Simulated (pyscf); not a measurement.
Elementary routes open to H₂B–F + ammonia (NH₃) in the gas phase (singlet surface):
A. H₂N–BH–F + hydrogen (H₂) (B–H, H–N broken; B–N, H–H formed)
B. H₂B–NH₂ + hydrogen fluoride (HF) (B–F, H–N broken; B–N, F–H formed)

PySCF, gas phase, ωB97X-D3(BJ)/def2-SVP geometries.

Task: Rank the routes by free-energy barrier at 600 K, lowest first, for ωB97M-D3(BJ)/def2-TZVP energies (ideal gas, 1 atm, RRHO with modes under 100 cm⁻¹ raised to 100, one conformer, R ln 2 for chiral ones without a mode under 150 cm⁻¹).

Result: B (30.7 kcal/mol), A (34.9 kcal/mol)

Route B is the fastest of these, ahead of the next by 4.2 kcal/mol. The most stable products are those of A (ΔG = -28.0 kcal/mol), whose barrier is 4.2 kcal/mol higher: the kinetic and the thermodynamic product differ. At 1200 K B is still the fastest. A: On the reactant side the descent ends in an adduct with a B–N contact, 23.4 kcal/mol under the separated species and 39.4 kcal/mol under the saddle at ωB97X-D3(BJ)/def2-TZVP. B: On the reactant side the descent ends in an adduct with a B–N contact, 21.9 kcal/mol under the separated species and 31.6 kcal/mol under the saddle at ωB97X-D3(BJ)/def2-TZVP. On the product side the descent ends in a complex, 4.7 kcal/mol under the separated species and 13.9 kcal/mol under the saddle at ωB97X-D3(BJ)/def2-TZVP. Only these routes are compared; each barrier is that of the saddle found, and lower ones may exist.
